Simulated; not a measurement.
`CC(C)C=O` → `C[C@@H]1O[C@H]1C`  (isomerisation)

Gas-phase electronic energies from the program, PBE0-D4/def2-TZVP geometries. CCSD(T)/CBS is the MP2 limit (def2-TZVPP, def2-QZVPP) plus CCSD(T) − MP2 in def2-TZVPP, frozen cores. Functionals use def2-TZVPP. B3LYP here is the variant with VWN-RPA as its local correlation; programs differ in this. One conformer a species, not always the lowest.

```
             level  ΔE (kJ/mol)  difference from CCSD(T)/CBS
            PBE-D4         66.8                         -9.7
         r2SCAN-D4         69.0                         -7.5
           PBE0-D4         64.8                        -11.7
          B3LYP-D4         81.1                          4.6
           ωB97X-V         68.3                         -8.2
           ωB97M-V         73.6                         -2.9
            B2PLYP         79.5                          3.0
               PBE         65.2                        -11.3
            r2SCAN         68.6                         -7.9
              PBE0         63.4                        -13.1
             B3LYP         78.5                          2.0
     HF/def2-TZVPP         91.1                         14.6
    MP2/def2-TZVPP         74.2                         -2.3
SCS-MP2/def2-TZVPP         78.2                          1.7
   CCSD/def2-TZVPP         78.5                          2.0
CCSD(T)/def2-TZVPP         78.4                          1.9
     HF/def2-QZVPP         90.7                         14.2
    MP2/def2-QZVPP         73.0                         -3.5
SCS-MP2/def2-QZVPP         77.2                          0.7
      HF/CBS(def2)         90.7                         14.2
     MP2/CBS(def2)         72.3                         -4.2
    CCSD/CBS(def2)         76.6                          0.1
       CCSD(T)/CBS         76.5                            0
```

Largest T1 diagnostic among the species: 0.012.

In def2-TZVPP, CCSD(T) changes the Hartree–Fock value by −12.7 kJ/mol (the triples alone add −0.1 kJ/mol) and MP2 changes it by −16.9 kJ/mol.

CCSD(T)/CBS has its own doubt, a few kJ/mol and more with outer-core shells, so smaller differences from it don't rank the levels.

Wall times of runs on species here (13 atoms): PBE-D4/def2-TZVPP single point (2 runs), 2 to 2.4 s each; B3LYP-D4/def2-TZVPP single point (2 runs), 3.4 to 4 s each; B97M-V/def2-TZVPP single point, 5.5 s; wB97M-V/def2-TZVPP single point (2 runs), 7.5 to 10 s each; PBE0-D4/def2-TZVP relaxation (2 runs), 21 to 29 s each; CCSD(T)/def2-TZVPP single point (2 runs), 1.7 to 3.2 min each. They ran on 4 threads of Arm Neoverse V2 or Intel Xeon Platinum 8375C. The hosts were shared, and the program was a development build.
